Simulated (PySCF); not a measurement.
# BH2Cl− (SMILES [BH2-]Cl): NEVPT2(3,3)/STO-3G

Aim: the energy change on altering one bond length of BH2Cl− at NEVPT2(3,3)/STO-3G, from 2 runs. 

The results are computed with PySCF 2.14.0.

13 further runs of the same task are left out: 13 set aside as unsound or not needed.

### 1 The molecule

BH2Cl−: 4 atoms, total charge -1, spin state doublet. SMILES: `[BH2-]Cl`. The shape is that of a GFN2-xTB optimisation.

Bond lengths: B1–Cl2 1.923 Å, B1–H3 1.212 Å, B1–H4 1.212 Å. Angles: Cl2–B1–H3 107.8°, Cl2–B1–H4 107.8°, H3–B1–H4 115.8°.

### 2 A single-point energy at NEVPT2(3,3)/STO-3G

File run.py:

```python
# [BH2-]Cl
import numpy
from pyscf import gto, scf, mp, mcscf, mrpt

mol = gto.Mole()
mol.atom = [
    ('B', (-0.072740, -0.194320, -0.337270)),
    ('Cl', (1.390160, 0.062360, 0.884750)),
    ('H', (-0.963970, -0.752550, 0.264630)),
    ('H', (-0.353460, 0.884500, -0.812110)),
]
mol.basis = 'sto-3g'
mol.spin = 1
mol.verbose = 4
mol.max_memory = 1860
mol.charge = -1
mol.build()

mf = scf.ROHF(mol)
mf.conv_tol = 1e-10
mf.kernel()
if not mf.converged:
    mf = mf.newton().run(mf.mo_coeff, mf.mo_occ)

pt = mp.MP2(scf.addons.convert_to_uhf(mf)).run()
noons, natorbs = mcscf.addons.make_natural_orbitals(pt)
print('natural occupations', numpy.round(noons[:40], 4))
cas = mcscf.CASSCF(mf, 3, 3)
cas.fix_spin_(ss=0.75)
cas.natorb = True
cas.kernel(natorbs)
e_pt2 = mrpt.NEVPT(cas).kernel()
e_tot = cas.e_tot + e_pt2
print('E = %.10f Eh' % e_tot)
```

The run is started by

```sh
OMP_NUM_THREADS=1 python run.py
```

The log of the run:

```text
PySCF version 2.14.0

[INPUT] num. atoms = 4
[INPUT] num. electrons = 25
[INPUT] charge = -1
[INPUT] spin (= nelec alpha-beta = 2S) = 1
[INPUT] symmetry False subgroup None
[INPUT] Mole.unit = angstrom
[INPUT] Symbol           X                Y                Z      unit          X                Y                Z       unit  Magmom
[INPUT]  1 B     -0.072740000000  -0.194320000000  -0.337270000000 AA   -0.137458678301  -0.367211580525  -0.637347930032 Bohr   0.0
[INPUT]  2 Cl     1.390160000000   0.062360000000   0.884750000000 AA    2.627021669325   0.117843321128   1.671935188709 Bohr   0.0
[INPUT]  3 H     -0.963970000000  -0.752550000000   0.264630000000 AA   -1.821639292297  -1.422113395041   0.500078224344 Bohr   0.0
[INPUT]  4 H     -0.353460000000   0.884500000000  -0.812110000000 AA   -0.667942595989   1.671462757178  -1.534665483021 Bohr   0.0

nuclear repulsion = 35.0185066390499
number of shells = 10
number of NR pGTOs = 48
number of NR cGTOs = 16
basis = sto-3g
ecp = {}

******** <class 'pyscf.scf.rohf.ROHF'> ********
method = ROHF
initial guess = minao
damping factor = 0
level_shift factor = 0
DIIS = <class 'pyscf.scf.diis.CDIIS'>
diis_start_cycle = 1
diis_space = 8
diis_damp = 0
SCF conv_tol = 1e-10
SCF conv_tol_grad = None
SCF max_cycles = 50
direct_scf = True
direct_scf_tol = 1e-13
num. doubly occ = 12  num. singly occ = 1
Set gradient conv threshold to 1e-05
init E= -479.516539534513
  HOMO = 0.0593701170384041  LUMO = 0.324263844173061  gap/eV = 7.20813
cycle= 1 E= -479.958758909445  delta_E= -0.442  |g|= 0.174  |ddm|= 1.58
  HOMO = 0.346788549423611  LUMO = 0.78780368484873  gap/eV = 12.00063
cycle= 2 E= -479.986055493927  delta_E= -0.0273  |g|= 0.0406  |ddm|= 0.379
  HOMO = 0.334350726888597  LUMO = 0.781906027310583  gap/eV = 12.17860
cycle= 3 E= -479.987361252784  delta_E= -0.00131  |g|= 0.0045  |ddm|= 0.0881
  HOMO = 0.337818466444482  LUMO = 0.783130988172839  gap/eV = 12.11757
cycle= 4 E= -479.98737736369  delta_E= -1.61e-05  |g|= 0.000521  |ddm|= 0.0107
  HOMO = 0.338078151469418  LUMO = 0.782933964641412  gap/eV = 12.10514
cycle= 5 E= -479.987377578786  delta_E= -2.15e-07  |g|= 0.000134  |ddm|= 0.00114
  HOMO = 0.33798231366044  LUMO = 0.782884753611694  gap/eV = 12.10641
cycle= 6 E= -479.98737759908  delta_E= -2.03e-08  |g|= 4.42e-05  |ddm|= 0.000344
  HOMO = 0.337996174382169  LUMO = 0.782897117545512  gap/eV = 12.10637
cycle= 7 E= -479.987377602074  delta_E= -2.99e-09  |g|= 6.48e-06  |ddm|= 0.000166
  HOMO = 0.337995354064373  LUMO = 0.782895940577187  gap/eV = 12.10636
cycle= 8 E= -479.987377602161  delta_E= -8.67e-11  |g|= 7.26e-07  |ddm|= 3.33e-05
  HOMO = 0.337995358957994  LUMO = 0.782895920541264  gap/eV = 12.10636
Extra cycle  E= -479.987377602162  delta_E= -6.82e-13  |g|= 2.59e-07  |ddm|= 1.96e-06
converged SCF energy = -479.987377602162

******** <class 'pyscf.mp.ump2.UMP2'> ********
nocc = (np.int64(13), np.int64(12)), nmo = (16, 16)
E(UMP2) = -480.019531422716  E_corr = -0.0321538205538831
E(SCS-UMP2) = -480.024543896925  E_corr = -0.0371662947630473
E_corr(same-spin) = -0.00163648834801434
E_corr(oppo-spin) = -0.0305173322058688
natural occupations [2.     2.     2.     2.     2.     1.9999 1.9998 1.9997 1.9993 1.9931
 1.9914 1.9899 1.0005 0.0097 0.0088 0.0079]

******** <class 'pyscf.mcscf.mc1step.CASSCF'> ********
CAS (2e+1e, 3o), ncore = 11, nvir = 2
max_cycle_macro = 50
max_cycle_micro = 4
conv_tol = 1e-07
conv_tol_grad = None
orbital rotation max_stepsize = 0.02
orbital rotation threshold for CI restart = 0.01
augmented hessian ah_max_cycle = 30
augmented hessian ah_conv_tol = 1e-12
augmented hessian ah_linear dependence = 1e-14
augmented hessian ah_level shift = 1e-08
augmented hessian ah_start_tol = 2.5
augmented hessian ah_start_cycle = 3
augmented hessian ah_grad_trust_region = 3
kf_trust_region = 3
kf_interval = 4
ci_response_space = 4
ci_grad_trust_region = 3
with_dep4 0
natorb = True
canonicalization = True
sorting_mo_energy = False
ao2mo_level = 2
internal_rotation = False
******** <class 'pyscf.fci.addons.SpinPenaltyFCISolver'> ********
max. cycles = 50
conv_tol = 1e-08
davidson only = True
linear dependence = 1e-12
level shift = 0.001
max iter space = 12
nroots = 1
pspace_size = 400
spin = None
CASCI E = -479.990679846953  S^2 = 0.7500000
Set conv_tol_grad to 0.000316228
macro iter   1 ( 21 JK    4 micro), CASSCF E = -479.991427463743  dE = -7.47616789e-04  S^2 = 0.7500000
               |grad[o]|=0.00883  |grad[c]|=0.00243  |ddm|=0.00112  |maxRot[o]|=0.315
macro iter   2 (  7 JK    2 micro), CASSCF E = -479.991436337706  dE = -8.87396391e-06  S^2 = 0.7500000
               |grad[o]|=0.00163  |grad[c]|=4.49e-05  |ddm|=0.000116  |maxRot[o]|=0.0351
macro iter   3 (  1 JK    1 micro), CASSCF E = -479.991436337706  dE =  0.00000000e+00  S^2 = 0.7500000
               |grad[o]|=1.23e-05  |grad[c]|=6.02e-07  |ddm|=9.93e-16  |maxRot[o]|=    0
1-step CASSCF converged in   3 macro ( 29 JK   7 micro) steps
CASSCF canonicalization
Natural occ [1.99478228 1.00015023 0.00506749]
Natural orbital (expansion on meta-Lowdin AOs) in CAS space
               #1        #2        #3
0 B 1s           0.00000   0.00784   0.01327
0 B 2s          -0.00006  -0.42635  -0.57590
0 B 2px         -0.18863  -0.35523   0.42338
0 B 2py         -0.50550   0.53263  -0.21548
0 B 2pz          0.33240   0.60845  -0.08750
1 Cl 1s         -0.00000   0.00008   0.00007
1 Cl 2s          0.00000  -0.00123  -0.00125
1 Cl 3s         -0.00004   0.02780   0.01817
1 Cl 2px        -0.00073   0.00003   0.00237
1 Cl 2py        -0.00195   0.00213  -0.00046
1 Cl 2pz         0.00128   0.00325   0.00066
1 Cl 3px         0.02554   0.01156  -0.06158
1 Cl 3py         0.06833  -0.08932   0.01657
1 Cl 3pz        -0.04488  -0.12934  -0.00986
2 H 1s           0.54364   0.07885   0.46384
3 H 1s          -0.54362   0.07891   0.46387
<CAS-nat-orb|mo-hf>  12     9       -0.81224239
<CAS-nat-orb|mo-hf>  12     12       0.58330555
<CAS-nat-orb|mo-hf>  13     13       0.99999554
<CAS-nat-orb|mo-hf>  14     15      -0.99970707
CASSCF energy = -479.991436337706
CASCI E = -479.991436337706  E(CI) = -1.51166433744788  S^2 = 0.7500000

******** <class 'pyscf.mrpt.nevpt2.NEVPT'> ********
NEVPT2 (2e+1e, 3o), ncore = 11, nvir = 2
root = 0
Natural occ [1.99478228 1.00015023 0.00506749]
Natural orbital (expansion on meta-Lowdin AOs) in CAS space
               #1        #2        #3
0 B 1s           0.00000   0.00784   0.01327
0 B 2s          -0.00006  -0.42635  -0.57590
0 B 2px         -0.18863  -0.35523   0.42338
0 B 2py         -0.50550   0.53263  -0.21548
0 B 2pz          0.33240   0.60845  -0.08750
1 Cl 1s         -0.00000   0.00008   0.00007
1 Cl 2s          0.00000  -0.00123  -0.00125
1 Cl 3s         -0.00004   0.02780   0.01817
1 Cl 2px        -0.00073   0.00003   0.00237
1 Cl 2py        -0.00195   0.00213  -0.00046
1 Cl 2pz         0.00128   0.00325   0.00066
1 Cl 3px         0.02554   0.01156  -0.06158
1 Cl 3py         0.06833  -0.08932   0.01657
1 Cl 3pz        -0.04488  -0.12934  -0.00986
2 H 1s           0.54364   0.07885   0.46384
3 H 1s          -0.54362   0.07891   0.46387
<CAS-nat-orb|mo-hf>  12     9       -0.81224239
<CAS-nat-orb|mo-hf>  12     12       0.58330555
<CAS-nat-orb|mo-hf>  13     13       0.99999554
<CAS-nat-orb|mo-hf>  14     15      -0.99970707
Sr    (-1)',   E = -0.00074578326298
Si    (+1)',   E = -0.00075626565408
Sijrs (0)  ,   E = -0.00725788832894
Sijr  (+1) ,   E = -0.00249914854035
Srsi  (-1) ,   E = -0.00153651412955
Srs   (-2) ,   E = -0.00323028942863
Sij   (+2) ,   E = -0.00298302732354
Sir   (0)' ,   E = -0.01202107681645
Nevpt2 Energy = -0.031029993484523
E = -480.0224663312 Eh
```

Wall time 0.77 s (1 thread of Arm Neoverse V2, shared host); peak memory 0.12 GiB.

### 3 The distorted shape

File input.py:

```python
import numpy
from pyscf import gto, scf, mp, mcscf, mrpt

molecule = gto.M(
    atom='B -1.828235 -0.502339 -1.803706; Cl 1.390160 0.062360 0.884750; H -2.719465 -1.060569 -1.201806; H -2.108955 0.576481 -2.278546',
    max_memory=1860,
    spin=1,
    verbose=3,
    charge=-1,
    basis='sto-3g',
)

mf = scf.ROHF(molecule)
mf.conv_tol = 1e-10
mf.kernel()
if not mf.converged:
    mf = mf.newton().run(mf.mo_coeff, mf.mo_occ)

pt = mp.MP2(scf.addons.convert_to_uhf(mf)).run()
noons, natorbs = mcscf.addons.make_natural_orbitals(pt)
print('natural occupations', numpy.round(noons[:40], 4))
cas = mcscf.CASSCF(mf, 3, 3)
cas.fix_spin_(ss=0.75)
cas.natorb = True
cas.kernel(natorbs)
e_pt2 = mrpt.NEVPT(cas).kernel()
e_final = cas.e_tot + e_pt2
print('E(%s) = %.9f' % ('NEVPT2', e_final))
```

The run is started by

```sh
OMP_NUM_THREADS=1 python input.py
```

The log of the run:

```text
converged SCF energy = -479.89011782568
E(UMP2) = -479.915259380077  E_corr = -0.025141554396816
E(SCS-UMP2) = -479.919946553539  E_corr = -0.0298287278591058
natural occupations [2.     2.     2.     2.     2.     2.     2.     2.     2.     2.
 1.99   1.9894 0.9997 0.0086 0.0085 0.0037]
CASSCF energy = -479.894616403256
CASCI E = -479.894616403256  E(CI) = -2.11796729895462  S^2 = 0.7500000
Sr    (-1)',   E = -0.00112569519842
Si    (+1)',   E = -0.00052686908943
Sijrs (0)  ,   E = -0.00326203741346
Sijr  (+1) ,   E = -0.00001326745169
Srsi  (-1) ,   E = -0.00083973302370
Srs   (-2) ,   E = -0.00345152895808
Sij   (+2) ,   E = -0.00262076098836
Sir   (0)' ,   E = -0.01176430553768
Nevpt2 Energy = -0.023604197660830
E(NEVPT2) = -479.918220601
```

It took 0.7 s on 1 thread of Arm Neoverse V2, shared host; peak memory 0.12 GiB.

### 4 What came out

At NEVPT2(3,3)/STO-3G:

| quantity | value |
| --- | --- |
| first shape: total energy | -480.02247 Eh |
| distorted shape: total energy | -479.91822 Eh |
| energy change with the B1–Cl2 bond stretched from 1.923 to 4.231 Å | 2.837 eV |

What this shows: With the B1–Cl2 bond stretched from 1.923 to 4.231 Å the energy rises by 2.84 eV (274 kJ/mol). The first shape isn't relaxed at this level, so the change isn't measured from a minimum. The minimal basis adds a large error of its own. Mulliken charges (first shape) of the mean-field density run from -0.56 on Cl2 to -0.05 on B1. The HOMO (first shape) lies at positive energy, 9.20 eV: the electron is unbound at this level or held by a compact basis; values depend on the basis. The HOMO (distorted shape) lies at positive energy, 2.99 eV: the electron is unbound at this level or held by a compact basis; values depend on the basis.
